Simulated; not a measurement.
Litharge SnO, treated with RPBE (plane waves, PAW).

Settings: plane-wave cutoff 520 eV, 10×10×8 k mesh (along the axes of the cell as run), Fermi–Dirac smearing 0.01 eV, scalar-relativistic PAW data made under PBE.

Response to compression and expansion:

Shape and atoms are relaxed at each volume.

| V (Å³/atom) | P (GPa) | direct gap at Γ (eV) | smallest gap on the k mesh (eV) | c (Å) |
|---|---|---|---|---|
| 21.160 | 0.12 | 1.826 | 1.227 | 5.540 |
| 21.601 | 0.04 | 1.828 | 1.374 | 5.652 |
| 22.042 | 0.00 | 1.839 | 1.516 | 5.764 |
| 22.483 | -0.02 | 1.859 | 1.653 | 5.879 |
| 22.924 | -0.01 | 1.888 | 1.785 | 5.997 |

The fundamental gap (1.52 eV at the equilibrium volume, with added k points) lies elsewhere than Γ–Γ.

Note: RPBE has no dispersion term and barely binds the layers of SnO. The relaxed cell (22.04 Å³/atom) lies far above the published volume (about 17.47 Å³/atom), and the minimum is very shallow. All rows, the gaps included, are thus for layers much further apart than in the real crystal.

Spin–orbit coupling is not included.
